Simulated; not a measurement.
Program: an electronic-structure code.

Input:

```yaml
crystal:
  periodic: [false, false, false]
  atoms:
    - { symbol: Al, position_ang: [-0.4354, -0.5372, -0.0557] }
    - { symbol: Cl, position_ang: [0.8184, 1.3336, -1.3523] }
    - { symbol: H, position_ang: [0.0917, -1.9569, -0.3204] }
    - { symbol: H, position_ang: [-1.9472, -0.3286, 0.124] }
    - { symbol: H, position_ang: [0.8203, 0.9504, 0.3655] }
    - { symbol: H, position_ang: [0.6522, 0.5387, 1.239] }
magnetization:
  spin_polarized: true
basis:
  gaussian: { orbitals: def2-SVP }
hamiltonian:
  xc: b3lyp
  dispersion: d4
md:
  timestep: 0.5
  n_steps: 25
  ensemble: nvt
  temperature: 300.0
  initial_velocities: maxwell_boltzmann
  seed: 878878
```

Launched with:

```bash
$ dft run input.yaml --threads 1 --pin off --max-ram 2048MiB --backend cpu --events-out ev --progress --plain --runs-dir out
```

Task: What does the program answer?

Result: The input was rejected before any iteration.

```
Error: YAML parse error: error: line 20 column 13: unknown variant `nvt`, expected one of nve, nve_milne, nvt_langevin, nvt_nose_hoover, npt_langevin
  --> <input>:20:13
   |
18 |   timestep: 0.5
19 |   n_steps: 25
20 |   ensemble: nvt
   |             ^ unknown variant `nvt`, expected one of nve, nve_milne, nvt_langevin, nvt_nose_hoover, npt_langevin
21 |   temperature: 300.0
22 |   initial_velocities: maxwell_boltzmann
```

The B3LYP-D4/def2-SVP dynamics run behind this (6 atoms in its input) lasted 0.03 s of wall time on one thread of Arm Neoverse N1. The host was shared, and the program was a development build.
